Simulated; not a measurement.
`NC1=NC1F`, relaxed with RKS PBE0-D4/def2-TZVP from a PBE-D4/def2-SVP geometry. The force threshold is 0.005 eV/Å; the program also tests the step.

Total charge 0; spin multiplicity 1.

Start:

```xyz
8

N     0.485   -1.272    0.535
C     0.192   -0.002    0.228
N     0.266    1.199    0.707
C    -0.347    1.015   -0.622
F    -1.715    1.169   -0.728
H     0.183   -2.030   -0.073
H     0.796   -1.506    1.480
H     0.140    1.426   -1.529
```

```
        step  energy (eV)  largest force (eV/Å)  largest move (Å)
           1   -7812.7812                 1.262             0.000
           2   -7812.8257                 0.476             0.021
           3   -7812.8309                 0.050             0.010
           4   -7812.8310                 0.045             0.003
           5   -7812.8311                 0.013             0.003
6 (rejected)   -7812.8311                 0.022             0.003
           7   -7812.8311                 0.004             0.001
```

End:

```xyz
8

N     0.489   -1.258    0.526
C     0.196    0.003    0.230
N     0.262    1.187    0.696
C    -0.336    1.001   -0.619
F    -1.697    1.143   -0.719
H     0.168   -1.998   -0.069
H     0.781   -1.491    1.461
H     0.136    1.413   -1.507
```

Run time 26 s (2 threads of an Arm Neoverse V1 on a shared host); peak host memory 0.34 GiB.
